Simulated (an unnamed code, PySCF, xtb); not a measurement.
Bonds broken one at a time in the series CF3-X. Isolated molecules, 0 K electronic values unless said otherwise. One relaxed conformer stands for each flexible species; it need not be the lowest. Strings in code marks are SMILES.

Quantity: homolytic bond dissociation enthalpy at 298 K (no spin–orbit term), in kJ/mol. Enthalpy corrections at 298 K come from GFN2-xTB frequencies (xtb).

Level 1: frozen-core CCSD(T)/def2-TZVPP // B3LYP-D3(BJ)/def2-TZVP (unnamed code)
Level 2: PBE-D3(BJ)/def2-TZVP // B3LYP-D3(BJ)/def2-TZVP (PySCF)
Level 3: B3LYP/6-31G* // B3LYP-D3(BJ)/def2-TZVP (PySCF)
Level 4: HF/3-21G // B3LYP-D3(BJ)/def2-TZVP (PySCF)

```json
[
 {"species": "C–Ge bond of `F[C](F)(F)[GeH3]`, giving `F[C](F)F` and `[GeH3]`", "level 1": "315.0", "level 2": "303.2", "level 3": "301.6", "level 4": "261.9"},
 {"species": "C–F bond of `CC(F)(F)F`, giving `C[C](F)F` and `[F]`", "level 1": "524.5", "level 2": "537.2", "level 3": "530.2", "level 4": "335.8"},
 {"species": "F–C bond of `FC(F)(F)Br`, giving `F[C](F)Br` and `[F]`", "level 1": "499.7", "level 2": "515.3", "level 3": "506.0", "level 4": "305.9"}
]
```
